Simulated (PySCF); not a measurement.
Gas-phase reaction: 3 C₄H₆ (cyclic) = 2 C₃H₆ (propylene) + C₆H₆

Computed with PySCF (xtb for GFN2) and rigid-rotor harmonic-oscillator thermochemistry at 1 bar. Table values come from the NASA 1993 polynomials. All species are closed-shell singlets. The table's entry may be an old estimate for C₄H₆ (cyclic) (not checked at source).

GFN2-xTB gives ΔH°(298 K) = -237.2 kJ.

Q: What does PBE/def2-SVP give, and where does the table lie?

A: PBE/def2-SVP: -336.4 kJ. Table: -347.8 kJ.
